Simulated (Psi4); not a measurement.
# UHSE06/cc-pVTZ run of BF2 (SMILES F[B]F), part 2 of 2

Psi4 1.11.

## Step 3: The distorted shape: a single-point energy at UHSE06/cc-pVTZ

run.py

```python
import psi4

psi4.set_memory(1600000000)
psi4.set_num_threads(1)
psi4.set_output_file('bf2.out', False)

m = psi4.geometry("""
0 2
F      1.10234528    -2.70188128     0.29027894
B      0.52723359     0.45447913     0.34260735
F     -1.51726111     1.39631863    -0.67009688
units bohr
symmetry c1
no_reorient
no_com
""")

psi4.set_options({
    'basis': 'cc-pVTZ',
    'reference': 'uks',
    'puream': True,
    'e_convergence': 1e-09,
    'd_convergence': 1e-08,
    'scf_type': 'pk',
    'dft_radial_points': 99,
    'dft_spherical_points': 590,
    'maxiter': 200,
})

result, w = psi4.energy('HSE06', return_wfn=True)
psi4.oeprop(w, 'MAYER_INDICES', 'MULLIKEN_CHARGES', 'QUADRUPOLE')
print('E =', round(result, 9))
```

Launch:

```sh
$ python run.py
```

bf2.out:

```text
Psi4 1.11 release

   => Loading Basis Set <=

    Name: CC-PVTZ
    Role: ORBITAL
    Keyword: BASIS

         ---------------------------------------------------------
                                   SCF
                              UKS Reference
                        1 Threads,   1525 MiB Core
         ---------------------------------------------------------

  ==> Geometry <==

    Molecular point group: c1
    Full point group: C1

    Geometry (in Bohr), charge = 0, multiplicity = 2:

       Center              X                  Y                   Z               Mass
    ------------   -----------------  -----------------  -----------------  -----------------
         F            1.102345280000    -2.701881280000     0.290278940000    18.998403162730
         B            0.527233590000     0.454479130000     0.342607350000    11.009305360000
         F           -1.517261110000     1.396318630000    -0.670096880000    18.998403162730

  Running in c1 symmetry.

  Rotational constants: A =      3.07748  B =      0.25109  C =      0.23215 [cm^-1]
  Rotational constants: A =  92260.55256  B =   7527.54293  C =   6959.70065 [MHz]
  Nuclear repulsion =   48.593030248730507

  Charge       = 0
  Multiplicity = 2
  Electrons    = 23
  Nalpha       = 12
  Nbeta        = 11

  ==> Algorithm <==

  SCF Algorithm Type is PK.
  DIIS enabled.
  MOM disabled.
  Fractional occupation disabled.
  Guess Type is SAD.
  Energy threshold   = 1.00e-09
  Density threshold  = 1.00e-08
  Integral threshold = 1.00e-12

  ==> Primary Basis <==

  Basis Set: CC-PVTZ
    Blend: CC-PVTZ
    Number of shells: 30
    Number of basis functions: 90
    Number of Cartesian functions: 105
    Spherical Harmonics?: true
    Max angular momentum: 3

  ==> DFT Potential <==

   => LibXC <=

    Version 7.1.2

   => Composite Functional: HSE06 <=

    HSE06 Hyb-GGA Exchange-Correlation Functional

    Deriv               =              1
    GGA                 =           TRUE
    Meta                =          FALSE

    Exchange Hybrid     =           TRUE
    MP2 Hybrid          =          FALSE

   => Exchange Functionals <=

    1.0000   short-range part of the PBE (default w=0 gives PBEh) [omega = 0.1100]
    -0.2500   short-range part of the PBE (default w=0 gives PBEh) [omega = 0.1100]

   => Exact (HF) Exchange <=

    -0.2500            HF,LR [omega = 0.1100]
    0.2500               HF

   => Correlation Functionals <=

    1.0000   Perdew, Burke & Ernzerhof

   => LibXC Density Thresholds  <==

    XC_HYB_GGA_XC_HSE06:  1.00E-15

   => Molecular Quadrature <=

    Radial Scheme          =       TREUTLER
    Pruning Scheme         =           NONE
    Nuclear Scheme         =       TREUTLER

    Blocking Scheme        =         OCTREE
    BS radius alpha        =              1
    Pruning alpha          =              1
    Radial Points          =             99
    Spherical Points       =            590
    Total Points           =         170675
    Total Blocks           =           1313
    Max Points             =            256
    Max Functions          =             90
    Weights Tolerance      =       1.00E-15

  ==> Integral Setup <==

  Using in-core PK algorithm.
   Calculation information:
      Number of atoms:                   3
      Number of AO shells:              30
      Number of primitives:             78
      Number of atomic orbitals:       105
      Number of basis functions:        90

      Integral cutoff                 1.00e-12
      Number of threads:                 1

  Performing in-core PK
  Using 25159680 doubles for integral storage.
  We computed 102997 shell quartets total.
  Whereas there are 108345 unique shell quartets.

  Computing range-separated integrals for PK
  We computed 102997 wK shell quartets total.
  Whereas there are 108345 wK unique shell quartets.

  ==> DiskJK: Disk-Based J/K Matrices <==

    J tasked:                  Yes
    K tasked:                  Yes
    wK tasked:                 Yes
    Omega:               1.100E-01
    Memory [MiB]:              779
    Schwarz Cutoff:          1E-12

  Cached 100.0% of DFT collocation blocks in 0.356 [GiB].

  Minimum eigenvalue in the overlap matrix is 3.6367339536E-03.
  Reciprocal condition number of the overlap matrix is 9.3633107308E-04.
    Using symmetric orthogonalization.

  ==> Pre-Iterations <==

  SCF Guess: Superposition of Atomic Densities via on-the-fly atomic UHF (no occupation information).

   -------------------------
    Irrep   Nso     Nmo
   -------------------------
     A         90      90
   -------------------------
    Total      90      90
   -------------------------

  ==> Iterations <==

                        Total Energy        Delta E     RMS |[F,P]|

   @UKS iter SAD:  -223.72463417364887   -2.23725e+02   0.00000e+00
   @UKS iter   1:  -224.31197657397769   -5.87342e-01   5.65664e-03 ADIIS/DIIS
   @UKS iter   2:  -223.92230596284517    3.89671e-01   1.31690e-02 ADIIS/DIIS
   @UKS iter   3:  -224.38636841207062   -4.64062e-01   1.73672e-03 ADIIS/DIIS
   @UKS iter   4:  -224.39277477672957   -6.40636e-03   7.69923e-04 ADIIS/DIIS
   @UKS iter   5:  -224.39411828942281   -1.34351e-03   1.47273e-04 ADIIS/DIIS
   @UKS iter   6:  -224.39420392618314   -8.56368e-05   2.77667e-05 DIIS
   @UKS iter   7:  -224.39420820087923   -4.27470e-06   9.54717e-06 DIIS
   @UKS iter   8:  -224.39420868385508   -4.82976e-07   2.03828e-06 DIIS
   @UKS iter   9:  -224.39420875920950   -7.53544e-08   1.07657e-06 DIIS
   @UKS iter  10:  -224.39420876610990   -6.90039e-09   1.63018e-07 DIIS
   @UKS iter  11:  -224.39420876637215   -2.62247e-10   4.47200e-08 DIIS
   @UKS iter  12:  -224.39420876638766   -1.55183e-11   1.64622e-08 DIIS
   @UKS iter  13:  -224.39420876638701    6.53699e-13   2.41417e-09 DIIS
  Energy and wave function converged.

  ==> Post-Iterations <==

   Electrons on quadrature grid:
      Nalpha   =   12.0000004756 ; deviation = 4.756e-07
      Nbeta    =   11.0000005196 ; deviation = 5.196e-07
      Ntotal   =   23.0000009952 ; deviation = 9.952e-07

   @Spin Contamination Metric:   3.551203739E-03
   @S^2 Expected:                7.500000000E-01
   @S^2 Observed:                7.535512037E-01
   @S   Expected:                5.000000000E-01
   @S   Observed:                5.000000000E-01

    Orbital Energies [Eh]
    ---------------------

    Alpha Occupied:

       1A    -24.847637     2A    -24.737710     3A     -6.968095
       4A     -1.309812     5A     -1.146256     6A     -0.628442
       7A     -0.536212     8A     -0.530487     9A     -0.478473
      10A     -0.391974    11A     -0.391350    12A     -0.293643

    Alpha Virtual:

      13A     -0.088194    14A      0.027129    15A      0.075404
      16A      0.148125    17A      0.157787    18A      0.202130
      19A      0.307567    20A      0.382366    21A      0.394755
      22A      0.468178    23A      0.507096    24A      0.553416
      25A      0.792894    26A      0.808346    27A      0.811989
      28A      0.872493    29A      0.874905    30A      0.906000
      31A      1.134246    32A      1.174783    33A      1.239872
      34A      1.470459    35A      1.471540    36A      1.529130
      37A      1.543287    38A      1.555322    39A      1.599010
      40A      1.618614    41A      1.695066    42A      1.703019
      43A      1.733077    44A      1.779472    45A      1.817371
      46A      1.975264    47A      2.034760    48A      2.046905
      49A      2.198040    50A      2.261400    51A      2.354708
      52A      2.542148    53A      2.573095    54A      2.835707
      55A      2.877067    56A      2.969272    57A      3.010313
      58A      4.231908    59A      4.635644    60A      4.660216
      61A      4.690963    62A      4.763337    63A      5.076196
      64A      5.999977    65A      6.790141    66A      6.792057
      67A      6.852453    68A      6.879123    69A      6.904830
      70A      6.908655    71A      6.912813    72A      6.913186
      73A      6.930954    74A      6.985673    75A      6.997324
      76A      7.009791    77A      7.084608    78A      7.127885
      79A      8.258490    80A      8.263595    81A      8.310724
      82A      8.326285    83A      8.520088    84A      8.559697
      85A      8.692720    86A      8.725441    87A      8.768649
      88A      8.811188    89A     10.773400    90A     11.190855

    Beta Occupied:

       1A    -24.845667     2A    -24.732467     3A     -6.952425
       4A     -1.304877     5A     -1.133447     6A     -0.619573
       7A     -0.529034     8A     -0.526824     9A     -0.445852
      10A     -0.388782    11A     -0.383632

    Beta Virtual:

      12A     -0.138227    13A     -0.044661    14A      0.053211
      15A      0.094520    16A      0.178369    17A      0.201799
      18A      0.214742    19A      0.338380    20A      0.414313
      21A      0.422994    22A      0.486864    23A      0.525794
      24A      0.572902    25A      0.806526    26A      0.811487
      27A      0.821362    28A      0.875522    29A      0.884954
      30A      0.914837    31A      1.174091    32A      1.196986
      33A      1.259336    34A      1.486578    35A      1.488446
      36A      1.557352    37A      1.572416    38A      1.576996
      39A      1.629348    40A      1.639919    41A      1.721841
      42A      1.767218    43A      1.786196    44A      1.838911
      45A      1.863601    46A      1.990030    47A      2.048223
      48A      2.056333    49A      2.206120    50A      2.282430
      51A      2.382740    52A      2.550443    53A      2.586817
      54A      2.850101    55A      2.888239    56A      2.991150
      57A      3.021526    58A      4.244488    59A      4.638074
      60A      4.667425    61A      4.692357    62A      4.770783
      63A      5.091366    64A      6.014672    65A      6.791319
      66A      6.792997    67A      6.856536    68A      6.883257
      69A      6.910360    70A      6.912389    71A      6.913968
      72A      6.917442    73A      6.939908    74A      6.995345
      75A      7.006741    76A      7.014263    77A      7.092626
      78A      7.138192    79A      8.261891    80A      8.266697
      81A      8.315528    82A      8.329478    83A      8.534124
      84A      8.573158    85A      8.712880    86A      8.728654
      87A      8.774387    88A      8.821717    89A     10.778301
      90A     11.194465

    Final Occupation by Irrep:
              A
    DOCC [    11 ]
    SOCC [     1 ]
    NA   [    12 ]
    NB   [    11 ]

  @UKS Final Energy:  -224.39420876638701

   => Energetics <=

    Nuclear Repulsion Energy =             48.5930302487305070
    One-Electron Energy =                -408.1497275221754535
    Two-Electron Energy =                 154.2134076507807663
    DFT Exchange-Correlation Energy =     -19.0509191437227976
    Empirical Dispersion Energy =           0.0000000000000000
    VV10 Nonlocal Energy =                  0.0000000000000000
    Total Energy =                       -224.3942087663870097

  UHF NO Occupations:
  HONO-2 :   10  A 1.9995154
  HONO-1 :   11  A 1.9987988
  HONO-0 :   12  A 1.0000000
  LUNO+0 :   13  A 0.0012012
  LUNO+1 :   14  A 0.0004846
  LUNO+2 :   15  A 0.0000625
  LUNO+3 :   16  A 0.0000104

Computation Completed

Properties will be evaluated at   0.000000,   0.000000,   0.000000 [a0]

Properties computed using the SCF density matrix

 Multipole Moments:

 ------------------------------------------------------------------------------------
     Multipole            Electronic (a.u.)      Nuclear  (a.u.)        Total (a.u.)
 ------------------------------------------------------------------------------------

 L = 1.  Multiply by 2.5417464519 to convert [e a0] to [Debye]
 Dipole X            :          0.9678132           -1.0980745           -0.1302613
 Dipole Y            :         10.2708233           -9.4776682            0.7931551
 Dipole Z            :          1.7263023           -1.7053247            0.0209776
 Magnitude           :                                                    0.8040542

 ------------------------------------------------------------------------------------

	total time  =         25 seconds =       0.42 minutes

Properties will be evaluated at   0.000000,   0.000000,   0.000000 [a0]
OEProp: No title given, name of density matrix used for the following properties is 'SCF alpha density'

 Multipole Moments:

 ------------------------------------------------------------------------------------
     Multipole            Electronic (a.u.)      Nuclear  (a.u.)        Total (a.u.)
 ------------------------------------------------------------------------------------

 L = 1.  Multiply by 2.5417464519 to convert [e a0] to [Debye]
 Dipole X            :          0.9678132           -1.0980745           -0.1302613
 Dipole Y            :         10.2708233           -9.4776682            0.7931551
 Dipole Z            :          1.7263023           -1.7053247            0.0209776
 Magnitude           :                                                    0.8040542

 L = 2.  Multiply by 1.3450342976 to convert [e a0^2] to [Debye ang]
 Quadrupole XX       :        -45.0316171           33.0450938          -11.9865233
 Quadrupole XY       :         45.8159152          -44.6747910            1.1411242
 Quadrupole XZ       :        -13.5573719           12.9334665           -0.6239054
 Quadrupole YY       :        -97.9563867           84.2815699          -13.6748168
 Quadrupole YZ       :         14.9701411          -14.7011725            0.2689686
 Quadrupole ZZ       :        -16.3055653            5.3865242          -10.9190411
 Traceless XX        :          8.0662393           -7.8593022            0.2069371
 Traceless YY        :        -44.8585303           43.3771739           -1.4813564
 Traceless ZZ        :         36.7922911          -35.5178718            1.2744193

 ------------------------------------------------------------------------------------
  Mulliken Charges: (a.u.)
   Center  Symbol    Alpha    Beta     Spin     Total
       1     F     4.72594  4.61483  0.11110 -0.34077
       2     B     2.71856  1.85119  0.86737  0.43025
       3     F     4.55550  4.53397  0.02153 -0.08947

   Total alpha = 12.00000, Total beta = 11.00000, Total charge = -0.00000

  Mayer Bond Indices:

  Total Bond Index:
  Irrep: 1 Size: 3 x 3

                 1                   2                   3

    1     0.00000000000000     1.03345047427768     0.02310715340846
    2     1.03345047427768     0.00000000000000     1.43327607342143
    3     0.02310715340846     1.43327607342143     0.00000000000000

  Alpha Contribution:
  Irrep: 1 Size: 3 x 3

                 1                   2                   3

    1     0.00000000000000     0.44099836964665     0.01300967187142
    2     0.44099836964665     0.00000000000000     0.69583257672107
    3     0.01300967187142     0.69583257672107     0.00000000000000

  Beta Contribution:
  Irrep: 1 Size: 3 x 3

                 1                   2                   3

    1     0.00000000000000     0.59245210463103     0.01009748153704
    2     0.59245210463103     0.00000000000000     0.73744349670036
    3     0.01009748153704     0.73744349670036     0.00000000000000

  Atomic Valences:

 #  #
 Irrep: 1
      1:    1.056557627686141
      2:    2.466726547699110
      3:    1.456383226829887
```

Standard output:

```text
E = -224.394208766
```

Run time: 26 s. Hardware: 1 thread of Intel Xeon Platinum 8375C at 2.90GHz (Ice Lake), shared host; peak memory 0.77 GiB.

## Step 4: What came out

The summary covers parts 1 to 2.

At UHSE06/cc-pVTZ:

```
                                                         quantity          value
                                        first shape: total energy  -224.45473 Eh
                                       first shape: dipole moment         0.27 D
                  first shape: HOMO energy (highest over α and β)       -6.79 eV
                   first shape: LUMO energy (lowest over α and β)       -2.45 eV
                                                first shape: ⟨S²⟩          0.752
                            first shape: largest force on an atom     0.016 eV/Å
                                    distorted shape: total energy  -224.39421 Eh
                                   distorted shape: dipole moment         2.04 D
              distorted shape: HOMO energy (highest over α and β)       -7.99 eV
               distorted shape: LUMO energy (lowest over α and β)       -3.76 eV
                                            distorted shape: ⟨S²⟩          0.754
energy change with the F1–B2 bond stretched from 1.306 to 1.698 Å       1.647 eV
```

With the F1–B2 bond stretched from 1.306 to 1.698 Å the energy rises by 1.65 eV (38 kcal/mol).
